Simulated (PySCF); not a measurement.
B3LYP has the VWN-RPA correlation part, as in Gaussian. Delta-SCF ions had no search for a lower state. Excitations are Tamm–Dancoff values on a coarser integration grid. The basis has no diffuse functions, so Rydberg states are missing or too high.

# C4H8, SMILES `C=CCC` (C–C–C–C torsion 120°) (charge 0, multiplicity 1)

Level of theory: B3LYP-D3(BJ)/def2-TZVP // PBE0-D3(BJ)/def2-TZVP (PySCF).

```json
{
 "HOMO": "-7.15 eV",
 "dipole_moment": "0.41 D",
 "HOMO–LUMO gap": "7.29 eV",
 "LUMO": "0.14 eV",
 "S1 excitation (TDA)": "7.37 eV",
 "S1 oscillator strength": "0.098",
 "brightest of the four lowest singlets (TDA)": "7.79 eV",
 "T1 excitation (TDA)": "4.50 eV",
 "S1–T1 gap (TDA)": "2.86 eV",
 "vertical ionisation energy (Delta-SCF)": "9.64 eV",
 "total_energy": "-157.2983 Ha",
 "cost": "around 2.8 core-minutes (rough)"
}
```

```xyz
12

C     -1.8688    -0.6488     0.2440
C     -0.6204    -0.7138    -0.1964
C      0.2401     0.4605    -0.5236
C      1.5125     0.5015     0.3151
H     -2.4398    -1.5414     0.4717
H     -2.3666     0.3053     0.3902
H     -0.1573    -1.6917    -0.3249
H      0.5152     0.4179    -1.5847
H     -0.3330     1.3823    -0.3856
H      1.2750     0.5865     1.3779
H      2.1409     1.3506     0.0373
H      2.1022    -0.4089     0.1790
```
Charge 0, spin multiplicity 1.
